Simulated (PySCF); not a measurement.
Potential energy surface of H2Si, triplet (an excited state: the ground state is a singlet): map of symmetric stretch and bend. Scanned: Si-H bond length and H-Si-H angle.

Calculation: unrestricted B3LYP/LANL2DZ, with its core potentials past Ne in PySCF.

Energy in eV above the lowest grid point; x is the Si-H bond length (Å), y the H-Si-H angle (°).

```
|%+=-=*#@@@@|
|%=---+#%@@@|
|%=-:-=*#@@@|
|#-:.:-=*#@@|
|*:. .:-+#@@|
|*:   .-=*%@|
|*.   .:=*%@|
|*:   .:=*%@|
|#:.  :-=*%@|
|%=:::-=+#@@|
|@*+==+*#@@@|
|@@#**#%@@@@|
```
Scale: ten equal steps from 0.0 (start of ' ') to 2.1 (end of '@'), in the order ' .:-=+*#%@'; x runs from 1.26 to 2.00, y from 70.0 (bottom) to 180 (top).

Values above 2 eV are shown as the top step.

Problem. Where are the minima of this surface on the grid?

Solution. Points that lie below all their neighbours on the grid: x = 1.49, y = 118.78 (0.000 eV).
